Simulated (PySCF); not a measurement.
Compound: C5H4F (charge -1).
SMILES: `c1cc(F)[cH-]c1`

Level: PBE0/pcSseg-1 in PySCF, non-relativistic, on one gas-phase PBE0-D3(BJ)/def2-SVP geometry that isn't relaxed in the solvent. The solvent is an IEF-PCM continuum (van der Waals radii × 1.2). The model holds no explicit solvent molecules, cavitation or dispersion.

```csv
run,E − E(gas) (kcal/mol),HOMO (eV),HOMO–LUMO gap (eV)
gas,0.00,0.19,6.26
P,-32.05,-2.51,6.66
Q,-57.73,-4.59,7.08
```

Problem. The runs were made in benzene and dimethylsulfoxide. Which run belongs to which solvent?

Solution. P = benzene, Q = dimethylsulfoxide. The dielectric constants are 2.271 (benzene), 46.83 (dimethylsulfoxide), and the energy falls further as ε rises. In this model the ground state sees the solvent through ε alone.

Problem. How constant is the ratio of the lowering to 1 − 1/ε?

Solution. 
```tsv
solvent	1 − 1/ε	E − E(gas) (kcal/mol)	ratio (kcal/mol)	polarisation term (kcal/mol)
benzene	0.560	-32.05	-57.3	-32.26
dimethylsulfoxide	0.979	-57.73	-59.0	-58.75
```

The ratio changes by +3.0 % in size from benzene to dimethylsulfoxide. The polarisation term is half the interaction of the solute with the induced surface charges.

Time and hardware: 3 timed runs behind this (PBE0/pcSseg-1 NMR shielding; inputs of 10 atoms) took 8.2 to 19 s of wall time each, on one thread (processor not recorded).
